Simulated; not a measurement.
Input (RI-MP2/cc-pVQZ): A basis named .json is the Basis Set Exchange file of that set.

Input:
```yaml
crystal:
  periodic: [false, false, false]
  atoms:
    - {symbol: C, position_ang: [-0.50076219, -0.28146886, 0.18228277]}
    - {symbol: N, position_ang: [0.63541505, 0.21282904, -0.13431407]}
    - {symbol: H, position_ang: [-1.44333219, 0.19900991, -0.15349818]}
basis:
  gaussian:
    orbitals: cc-pVQZ
    fitting: {mean_field: def2-universal-jkfit, correlation: cc-pVQZ-RIFIT.json}
magnetization: {spin_polarized: true, initial_magnetization: 2}
correlation: {method: mp2, electrons: outside_noble_gas}
```

End of the output:

```
170 factors; integrals over basis functions are off by at most 4.2e0 eV
319 factors; integrals over basis functions are off by at most 5.2e-1 eV
mean field: 0.20 GiB planned
mean field evaluation 1: about -2523.0011 eV, gradient 1.3e1 eV
mean field evaluation 2: about -2524.0878 eV, gradient 6.1e0 eV
mean field evaluation 4: about -2524.5413 eV, gradient 1.6e0 eV
mean field evaluation 8: about -2524.7393 eV, gradient 2.6e-1 eV
mean field evaluation 16: about -2524.7435 eV, gradient 5.1e-2 eV
mean field evaluation 32: about -2524.6113 eV, gradient 1.2e0 eV
mean field evaluation 64: about -2524.7570 eV, gradient 1.1e-6 eV
mean field -2524.75702591 eV, -92.7831093606 hartree, gradient 1.1e-6 eV, S^2 2.082234; 8 other end points of the search recorded, 0 dependent functions left out
2 core orbitals not correlated
reference -2524.75702591 eV, -92.7831093606 hartree; 6, 4 occupied and 132, 134 virtual orbitals, 319 factors
second order -8.05651173 eV of doubles, -0.00000000 eV of singles
Total energy: -2532.81353765 eV, -93.0791807059 hartree
```
